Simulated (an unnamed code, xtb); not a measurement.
PBE against B3LYP (VWN5) for SiCl4, multiplicity 1. Each level is taken at its own relaxed geometries (xtb for GFN2-xTB; the unnamed code for the rest; where no basis is named, def2-TZVP; DFT functionals carry a dispersion term only where D3 is named).

The structure compared is the lowest at B3LYP (VWN5) among those that both levels reach and that pass the checks made (modes over 15 cm⁻¹, clear bonding, no singlet with degenerate open orbitals and, where defined, T1 under 0.022 for singlets or 0.03 for open shells and <S²> within 0.1 of the pure value). Its geometry at B3LYP (VWN5):

```xyz
5

Cl    -1.1259    -1.2943    -1.0968
Si     0.0000     0.0000     0.0000
Cl    -0.8414     1.8531    -0.0632
Cl     0.0843    -0.6415     1.9306
Cl     1.8829     0.0827    -0.7706
```
Charge 0, spin multiplicity 1.

| quantity | GFN2-xTB | PBE | B3LYP (VWN5) | PBE − B3LYP (VWN5) |
|---|---|---|---|---|
| mean Cl–Si bond (Å) | 2.014 | 2.040 | 2.036 | +0.003 |
| highest mode (cm⁻¹) | 512 | 596 | 601 | -5 |
| harmonic zero-point energy (kcal/mol) | 3.80 | 4.42 | 4.49 | -0.08 |

The ab initio and DFT runs are restricted. Only some starts were tried; other isomers or loose complexes may lie lower. Modes are matched by rank, not by symmetry. 

B3LYP (VWN5) is itself an approximate functional, so these are differences between two approximations. Differences are taken before rounding.
Bonds are judged by distance (1.2 times the sum of covalent radii, 1.32 for bridging hydrogen, 1.5 where pieces are held stiffly; atoms across a flat four-ring of two O, N, S or halogen bridges, and doubly bridged s-block atoms, are not joined).
